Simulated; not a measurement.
Consider the formal hydrolysis of a C–C bond: `C=CC(=N)F` + H₂O → `N=C(O)F` + `C=C`.

Calculated with an electronic-structure code (gas phase, PBE0-D4/def2-TZVP geometries, no zero-point term in ΔE). CCSD(T)/CBS is the MP2 limit (def2-TZVPP, def2-QZVPP) plus CCSD(T) − MP2 in def2-TZVPP, frozen cores. This one scheme is used for every species. Functionals use def2-TZVPP. Each species was taken in one conformer, which may not be the lowest.

```csv
level,ΔE (kJ/mol)
ωB97M-V,11.7
B2PLYP,15.3
BLYP,13.4
r2SCAN0,10.2
RPA@PBE/def2-TZVPP,17.4
HF/def2-SVP,-11.3
MP2/def2-TZVPP,22.6
SCS-MP2/def2-QZVPP,22.9
```

(1) What does CCSD(T)/CBS give? (Best estimate.)

(2) What do rigid-rotor, harmonic-oscillator terms from PBE0-D4/def2-TZVP frequencies (298.15 K, 1 bar) make of the CCSD(T)/CBS value? (Best estimate.)

Largest T1 diagnostic among the species: 0.013.

Answers

(1) The program gave: +25.0 kJ/mol. The listed levels differ from it by -13.3, -9.7, -11.6, -14.8, -7.6, -36.3, -2.4, -2.1 kJ/mol.

(2) The program gave: ΔZPE = +4.3 kJ/mol, ΔH = +26.5 kJ/mol, ΔS = 2 J/(mol·K), ΔG = +25.9 kJ/mol.

From BLYP to BHLYP (50 % exact exchange), in def2-TZVPP and without D4, ΔE moves by −4.5 kJ/mol. Leaving LDA and LC-ωPBE aside and taking each functional with its dispersion term where it has one, the values, not all of them listed here, spread over 10.0 kJ/mol, from ωB97X-V to BLYP-D4.

CCSD(T)/CBS has its own doubt, a few kJ/mol and more with outer-core shells, so smaller differences from it don't rank the levels.

Wall-clock times of runs on species here (3 to 9 atoms): BLYP-D4/def2-TZVPP single point (4 runs), 0.2 to 2.6 s each; PBE0-D4/def2-TZVP vibrational analysis (4 runs), 0.8 s to 2 min each. They ran on 2 threads of various AMD EPYC and Arm Neoverse processors (where recorded). Some hosts were shared, so the times are rough. The program was a development build.
